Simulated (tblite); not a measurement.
Species: C3H6F2N (doublet state).
Z-matrix (Å and degrees, GFN2-xTB geometry), rows numbered from 1:
```
C 
N   1  1.4413
C   2  1.4413  1  115.34
C   2  1.3949  1  116.77  3   142.79
F   4  1.3563  2  113.34  1    47.16
F   4  1.3564  2  113.34  1   170.55
H   1  1.0967  2  111.97  3   -61.43
H   1  1.0899  2  108.38  3    58.42
H   1  1.0874  2  109.65  3   177.43
H   3  1.0967  2  111.98  1    61.57
H   3  1.0899  2  108.39  1   -58.32
H   3  1.0874  2  109.65  1  -177.29
```

Computed values, GFN2-xTB/tblite, gas phase, harmonic and unscaled. Errors from tens to a few hundred cm⁻¹ against measured bands are possible. One conformer, not necessarily the lowest. Open shells enter through the occupations alone, without spin polarisation, and single modes of such species can be off by tens of per cent.

Harmonic wavenumbers (cm⁻¹): 55.5, 152.1, 152.5, 244.8, 246.6, 358.0, 446.9, 482.5, 529.0, 857.6, 1016.3, 1053.2, 1068.7, 1100.7, 1127.1, 1147.3, 1246.8, 1378.3, 1410.8, 1420.5, 1459.9, 1467.5, 1470.3, 1485.2, 2910.3, 2912.9, 3008.1, 3010.3, 3049.1, 3049.8.

A = 4993, B = 3337, C = 2080 MHz; mass 94.047 u (most abundant isotopes); point group Cs, symmetry number 1; spin multiplicity 2.

**Question.** Zero-point energy?

**Answer.** Half the sum of the wavenumbers: 19659 cm⁻¹ = 235.18 kJ/mol.

**Question.** What is S at 500 K and 1 bar for an ideal gas of classical rigid rotors and harmonic oscillators?

**Answer.** Translation 176.27, rotation 117.87, vibration 121.88, spin (R ln 2) 5.76: S = 421.8 J/(mol K).

**Question.** And Cp and H(500 K) − H(0)?

**Answer.** Cp = 151.45 J/(mol K), of which vibrations give 118.20 (their classical limit is 30 R = 249.4); H(500 K) − H(0) = 47.87 kJ/mol without the zero-point energy, 31.24 from vibrations.

**Question.** How do the functions run with temperature in this model?

**Answer.** 
```tsv
T (K)	S (J/(mol K))	Cp (J/(mol K))	H − H(0) (kJ/mol)	G − H(0) (kJ/mol)	ln q(vib)
150	293.7	75.0	7.97	-36.08	1.68
250	337.3	97.3	16.60	-67.72	3.28
298.15	355.3	108.0	21.54	-84.40	4.04
400	390.3	131.0	33.72	-122.40	5.63
600	451.0	168.9	63.91	-206.68	8.63
900	527.2	206.4	120.67	-353.80	12.86
```

q(vib) and H(0) count from the zero-point level.

**Question.** Which modes carry the vibrational entropy at 500 K?

**Answer.** 55.5 cm⁻¹: 23.58; 152.1 cm⁻¹: 15.25; 152.5 cm⁻¹: 15.23; 244.8 cm⁻¹: 11.40; 246.6 cm⁻¹: 11.34; 358.0 cm⁻¹: 8.43 J/(mol K); the other 24 give 36.66 together.

**Question.** What must be added to the electronic energy to get the Gibbs energy at 500 K and 1 bar?

**Answer.** ZPE + [H(500 K) − H(0)] − T·S = 235.18 + 47.87 − 210.89 = 72.16 kJ/mol.

Hindered rotation and anharmonicity are outside this model. Other conformers, if any are populated, would add a mixing term that is left out.

Cost: the GFN2-xTB harmonic vibrations run behind this (12 atoms in its input) took 0.37 s of wall time on one thread of AMD EPYC. The host was shared with other jobs, which can slow a run.
